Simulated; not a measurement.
The input, for the program:

```yaml
crystal:
  periodic: [false, false, false]
  atoms:
    - {symbol: Li, position_ang: [0.000000, 0.000000, 0.000000]}
    - {symbol: H, position_ang: [0.000000, 0.000000, -1.988561]}
    - {symbol: H, position_ang: [0.000000, 0.000000, 1.988561]}
basis:
  gaussian: {orbitals: def2-SVPD}
total_charge: 1
magnetization: {spin_polarized: false, initial_magnetization: 2}
hamiltonian: {xc: {name: PBE0}}
correlation: {method: bccd_t, electrons: outside_noble_gas}
scf: {lower_state_search: full}
output: {forces: true}
```

```sh
$ dft run in.yaml --threads 1 --pin off --events-out ev --progress --plain --max-ram 2393MiB
```

Log:

```
325 factors; integrals over basis functions are off by at most 4.8e-4 eV
mean field evaluation 1: about -221.8077 eV, gradient 1.3e1 eV
mean field evaluation 2: about -221.8071 eV, gradient 1.3e1 eV
mean field evaluation 4: about -204.2301 eV, gradient 4.1e0 eV
mean field evaluation 8: about -204.2964 eV, gradient 3.8e0 eV
mean field evaluation 16: about -224.9636 eV, gradient 3.5e-6 eV
mean field -224.96356135 eV, -8.2672583939 hartree, gradient 3.5e-6 eV, S^2 2.000000; 1 other end points of the search recorded, 0 dependent functions left out
mean field evaluation 32: about -224.1401 eV, gradient 1.1e-1 eV
1 core orbitals not correlated: weight in the atoms' cores, before any rotation towards them, 1.000 or more for the frozen orbitals, at most 0.000 for the correlated occupied ones
reference -224.11506316 eV, -8.2360766605 hartree; 2, 0 occupied and 25, 27 virtual orbitals, 325 factors
second order -0.00109604 eV of doubles, -0.01311967 eV of singles
cycle   1  -0.01983249 eV  change   -5.6e-3 eV  update   7.8e-3
cycle   2  -0.02024366 eV  change   -4.1e-4 eV  update   2.8e-3
cycle   3  -0.02025157 eV  change   -7.9e-6 eV  update   2.6e-4
cycle   4  -0.02025019 eV  change    1.4e-6 eV  update   2.0e-5
cycle   5  -0.02024987 eV  change    3.2e-7 eV  update   2.4e-6
perturbative correction 0.00000000 eV, 0.0000000000 hartree
the calculation of the forces begins
Total energy: -224.13531303 eV, -8.2368208294 hartree
Atom 0 at     0.000000     0.000000     0.000000 Å, force    -0.000000    -0.000000    -0.000000 eV/Å
Atom 1 at     0.000000     0.000000    -1.988561 Å, force     0.000000    -0.000000    -0.239740 eV/Å
Atom 2 at     0.000000     0.000000     1.988561 Å, force    -0.000000     0.000000     0.239740 eV/Å
Dipole moment:    -0.000000    -0.000000     0.000000 e Å
```

Forces (eV/Å):
```
Li   0.000  0.000  0.000
H    0.000  0.000 -0.240
H    0.000  0.000  0.240
```

Ran on 1 thread of Arm Neoverse V2, shared host: 1.2 s wall, 0.11 GiB peak host memory.
